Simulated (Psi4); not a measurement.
# C3H9N (propylamine): wB97X/def2-SVP

What is the energy change on altering one bond length of C3H9N (propylamine) at wB97X/def2-SVP? 

The calculation is run with Psi4 1.11.

2 further runs of the same task are left out: 2 set aside as unsound or not needed.

**1. The system as given**

C3H9N has 13 atoms, charge 0, and is taken as a singlet. As SMILES, `CCCN`. The shape is that of a PBE0-D4/def2-TZVP optimisation. This is one conformer, not always the lowest.

Bond lengths: C1–C2 1.519 Å, C2–C3 1.526 Å, C3–N4 1.453 Å, C1–H5 1.092 Å, C1–H6 1.094 Å, C1–H7 1.093 Å, C2–H8 1.097 Å, C2–H9 1.096 Å, C3–H10 1.096 Å, C3–H11 1.095 Å, N4–H12 1.013 Å, N4–H13 1.012 Å. Some angles: C1–C2–C3 113.6°, C2–C3–N4 116.6°, C1–C2–H8 109.8°, C1–C2–H9 109.6°, C3–C2–H8 108.9°, C3–C2–H9 108.5°, C2–C1–H5 111.5°, C2–C1–H6 111.0°, C2–C1–H7 111.6°, C2–C3–H10 109.2°.

**2. Energy and forces at wB97X/def2-SVP**

Input file c3h9n.xyz:

```xyz
13
C3H9N
C     -1.377900     0.221800     0.509700
C     -0.298300    -0.788700     0.163000
C      1.099100    -0.182300     0.067600
N      1.304000     0.822500    -0.961500
H     -2.359000    -0.251500     0.588100
H     -1.167200     0.709300     1.466500
H     -1.456900     1.003200    -0.251000
H     -0.539700    -1.277600    -0.788900
H     -0.282600    -1.582700     0.918600
H      1.361700     0.270300     1.030600
H      1.826800    -0.983100    -0.098000
H      1.066200     0.451400    -1.873800
H      0.709100     1.626300    -0.805800
```

Input file run.py:

```python
import psi4

psi4.set_memory('1600 MB')
psi4.set_num_threads(1)
psi4.set_output_file('output.dat', False)

with open('c3h9n.xyz') as f:
    atoms = ''.join(f.readlines()[2:])
m = psi4.geometry('0 1\n' + atoms + 'symmetry c1\nno_reorient\nno_com')

psi4.set_options({
    'basis': 'def2-SVP',
    'puream': True,
    'e_convergence': 1e-09,
    'd_convergence': 1e-08,
    'scf_type': 'pk',
    'dft_radial_points': 99,
    'dft_spherical_points': 590,
})

e, wfn = psi4.gradient('wb97x', return_wfn=True)
psi4.oeprop(wfn, 'LOWDIN_CHARGES', 'MAYER_INDICES', 'QUADRUPOLE')
print('gradient / Eh bohr^-1')
print(e.np.round(6))
print(f'energy = {wfn.energy():.10f} Eh')
```

Run with:

```sh
$ python run.py
```

output.dat:

```text
[...]
  Running in c1 symmetry.
[...]
  Nuclear repulsion =  133.634733854734606
[...]
  Multiplicity = 1
[...]
  Nalpha       = 17
  Nbeta        = 17
[...]
    Number of basis functions: 101
[...]
   @RKS iter   1:  -174.08856489809833   -3.46329e-01   6.41896e-03 DIIS/ADIIS
[...]
   @RKS iter  12:  -174.31225746346297   -1.90425e-12   4.40515e-09 DIIS
[...]
    Orbital Energies [Eh]
    ---------------------
    Doubly Occupied:
       1A    -14.375013     2A    -10.282501     3A    -10.261299
       4A    -10.260927     5A     -0.998792     6A     -0.887754
       7A     -0.785564     8A     -0.697218     9A     -0.605837
      10A     -0.566134    11A     -0.547484    12A     -0.522342
      13A     -0.485847    14A     -0.459264    15A     -0.439325
      16A     -0.431536    17A     -0.331827
[...]
  @RKS Final Energy:  -174.31225746346297
   => Energetics <=
    Nuclear Repulsion Energy =            133.6347338547346055
    One-Electron Energy =                -498.1556303647284949
    Two-Electron Energy =                 208.2634177007361131
    DFT Exchange-Correlation Energy =     -18.0547786542051796
    Empirical Dispersion Energy =           0.0000000000000000
    VV10 Nonlocal Energy =                  0.0000000000000000
    Total Energy =                       -174.3122574634629700
[...]
  -Total Gradient:
     Atom            X                  Y                   Z
    ------   -----------------  -----------------  -----------------
       1       -0.001506180184     0.002560255263     0.000539658741
       2       -0.001008752377    -0.003516170856    -0.000931914764
       3        0.001253938750    -0.003054980981     0.004809378257
       4       -0.002971515490     0.001991998083    -0.003320930417
       5        0.005285838019     0.002210439142    -0.000484165439
       6       -0.000963730344    -0.002649798422    -0.004860263688
       7        0.000004362640    -0.004210915287     0.004109030616
       8        0.001279533275     0.002757436775     0.004737214846
       9        0.000098437749     0.003963822624    -0.003343910334
      10       -0.001545332812    -0.001755429868    -0.005407809470
      11       -0.003881637193     0.004420283386     0.000200034494
      12        0.001267883609     0.001270361545     0.004197729065
[...]
 Multipole Moments:
 ------------------------------------------------------------------------------------
     Multipole            Electronic (a.u.)      Nuclear  (a.u.)        Total (a.u.)
 ------------------------------------------------------------------------------------
 L = 1.  Multiply by 2.5417464519 to convert [e a0] to [Debye]
 Dipole X            :         -9.6193265            9.1156609           -0.5036656
 Dipole Y            :         -2.4513753            2.3203947           -0.1309806
 Dipole Z            :          3.9303400           -3.9729602           -0.0426202
 Magnitude           :                                                    0.5221603
 L = 2.  Multiply by 1.3450342976 to convert [e a0^2] to [Debye ang]
 Quadrupole XX       :       -192.5571456          169.0133144          -23.5438312
 Quadrupole XY       :        -21.3394565           19.7506525           -1.5888040
[...]
```

Standard output:

```text
gradient / Eh bohr^-1
[[-1.506e-03  2.560e-03  5.400e-04]
 [-1.009e-03 -3.516e-03 -9.320e-04]
 [ 1.254e-03 -3.055e-03  4.809e-03]
 [-2.972e-03  1.992e-03 -3.321e-03]
 [ 5.286e-03  2.210e-03 -4.840e-04]
 [-9.640e-04 -2.650e-03 -4.860e-03]
 [ 4.000e-06 -4.211e-03  4.109e-03]
 [ 1.280e-03  2.757e-03  4.737e-03]
 [ 9.800e-05  3.964e-03 -3.344e-03]
 [-1.545e-03 -1.755e-03 -5.408e-03]
 [-3.882e-03  4.420e-03  2.000e-04]
 [ 1.268e-03  1.270e-03  4.198e-03]
 [ 2.723e-03 -3.969e-03 -2.440e-04]]
energy = -174.3122574635 Eh
```

Run time: 54 s. Hardware: 1 thread of AMD EPYC 7R43 (Zen 3), shared host; peak memory 0.86 GiB.

**3. The distorted shape at the same level**

Input file calc.inp:

```
memory 1600 MB

molecule system {
  0 1
  C     -1.080434    -0.180121     0.431846
  C     -0.000834    -1.190621     0.085146
  C      1.396566    -0.584221    -0.010254
  N      1.601466     0.420579    -1.039354
  H     -2.061534    -0.653421     0.510246
  H     -0.869734     0.307379     1.388646
  H     -1.159434     0.601279    -0.328854
  H     -0.242234    -1.679521    -0.866754
  H      0.014866    -1.984621     0.840746
  H      1.659166    -0.131621     0.952746
  H      2.124266    -1.385021    -0.175854
  H      1.363666     0.049479    -1.951654
  H      0.709100     1.626300    -0.805800
  units angstrom
  symmetry c1
  no_reorient
  no_com
}

set {
  basis def2-SVP
  puream true
  e_convergence 1e-09
  d_convergence 1e-08
  scf_type pk
  dft_radial_points 99
  dft_spherical_points 590
}

gradient('wb97x')
```

Run with:

```sh
$ psi4 -n 1 calc.inp calc.out
```

calc.out (excerpt; [...] marks lines left out):

```text
[...]
  Running in c1 symmetry.
[...]
  Nuclear repulsion =  131.952344655589542
[...]
  Multiplicity = 1
[...]
  Nalpha       = 17
  Nbeta        = 17
[...]
    Number of basis functions: 101
[...]
   @RKS iter   1:  -173.96257117596107   -4.69677e-01   6.66761e-03 DIIS/ADIIS
[...]
   @RKS iter  13:  -174.22730666025259   -7.84439e-12   5.70251e-09 DIIS
[...]
    Orbital Energies [Eh]
    ---------------------
    Doubly Occupied:
       1A    -14.409623     2A    -10.287297     3A    -10.262812
       4A    -10.260373     5A     -0.983622     6A     -0.882665
       7A     -0.778679     8A     -0.696040     9A     -0.578429
      10A     -0.566689    11A     -0.547996    12A     -0.501582
      13A     -0.477565    14A     -0.458999    15A     -0.435679
      16A     -0.418372    17A     -0.331108
[...]
  @RKS Final Energy:  -174.22730666025259
   => Energetics <=
    Nuclear Repulsion Energy =            131.9523446555895418
    One-Electron Energy =                -494.8136937648095000
    Two-Electron Energy =                 206.5764802787883809
    DFT Exchange-Correlation Energy =     -17.9424378298209852
    Empirical Dispersion Energy =           0.0000000000000000
    VV10 Nonlocal Energy =                  0.0000000000000000
    Total Energy =                       -174.2273066602525944
[...]
 Multipole Moments:
[...]
  -Total Gradient:
     Atom            X                  Y                   Z
    ------   -----------------  -----------------  -----------------
       1       -0.001073217961     0.002742884119     0.000589683058
       2       -0.000192463002    -0.002480918564    -0.001417759089
       3        0.012549744372    -0.012252664220     0.002840001234
       4        0.039392117314    -0.081848001836    -0.026326745344
       5        0.005093392092     0.002633750046    -0.000627991337
       6       -0.001022987052    -0.002725620285    -0.004955285228
       7        0.000286940606    -0.003450854054     0.003498775641
       8        0.001224778496     0.002739607913     0.004727331169
       9        0.000125404297     0.003976184308    -0.003399559154
      10       -0.001976823145    -0.001419545186    -0.005014624203
      11       -0.005552601385     0.003516046279     0.004030189896
      12        0.010918846887    -0.002886880963     0.006540421438
[...]
```

Run time: 58 s. Hardware: 1 thread of AMD EPYC 7R43 (Zen 3), shared host; peak memory 0.85 GiB.

**4. Results**

Level: wB97X/def2-SVP.

| quantity | value |
| --- | --- |
| first shape: total energy | -174.31226 Eh |
| first shape: dipole moment | 1.33 D |
| first shape: HOMO energy | -9.03 eV |
| first shape: LUMO energy | 3.80 eV |
| first shape: HOMO–LUMO gap | 12.83 eV |
| first shape: largest force on an atom | 0.303 eV/Å |
| distorted shape: total energy | -174.22731 Eh |
| distorted shape: dipole moment | 1.36 D |
| distorted shape: HOMO energy | -9.01 eV |
| distorted shape: LUMO energy | 1.72 eV |
| distorted shape: HOMO–LUMO gap | 10.73 eV |
| distorted shape: largest force on an atom | 5.707 eV/Å |
| energy change with the N4–H13 bond stretched from 1.012 to 1.518 Å | 2.312 eV |

**Reading.** With the N4–H13 bond stretched from 1.012 to 1.518 Å the energy rises by 2.31 eV (223 kJ/mol). The first shape isn't relaxed at this level, so the change isn't measured from a minimum. The largest force (first shape) is 0.30 eV/Å: the shape isn't a stationary point for this species at this level.
